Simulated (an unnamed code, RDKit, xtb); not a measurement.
System: acetone, C$_{3}$H$_{6}$O, charge 0, multiplicity 1. SMILES: CC(C)=O

Atoms: O1, C2, C3, C4, H5, H6, H7, H8, H9, H10. Bonds: O1-C2, C2-C3, C2-C4, C3-H5, C3-H7, C3-H8, C4-H6, C4-H9, C4-H10.

Optimised bond lengths (Å) and angles (degrees) at several levels: GFN-FF with xtb; MMFF94 with RDKit; UFF with RDKit; GFN1-xTB with xtb; B3LYP-D3(BJ)/def2-TZVP with the unnamed code.

```json
[
 {"coordinate": "O1-C2", "GFN-FF": "1.203", "MMFF94": "1.230", "UFF": "1.222", "GFN1-xTB": "1.200", "B3LYP-D3(BJ)/def2-TZVP": "1.209"},
 {"coordinate": "C2-C3", "GFN-FF": "1.490", "MMFF94": "1.505", "UFF": "1.498", "GFN1-xTB": "1.512", "B3LYP-D3(BJ)/def2-TZVP": "1.513"},
 {"coordinate": "C3-H5", "GFN-FF": "1.089", "MMFF94": "1.094", "UFF": "1.111", "GFN1-xTB": "1.088", "B3LYP-D3(BJ)/def2-TZVP": "1.087"},
 {"coordinate": "C3-H7", "GFN-FF": "1.090", "MMFF94": "1.093", "UFF": "1.110", "GFN1-xTB": "1.089", "B3LYP-D3(BJ)/def2-TZVP": "1.093"},
 {"coordinate": "O1-C2-C3", "GFN-FF": "120.9", "MMFF94": "121.6", "UFF": "120.0", "GFN1-xTB": "122.5", "B3LYP-D3(BJ)/def2-TZVP": "121.8"},
 {"coordinate": "C3-C2-C4", "GFN-FF": "118.3", "MMFF94": "116.7", "UFF": "120.1", "GFN1-xTB": "115.1", "B3LYP-D3(BJ)/def2-TZVP": "116.4"}
]
```
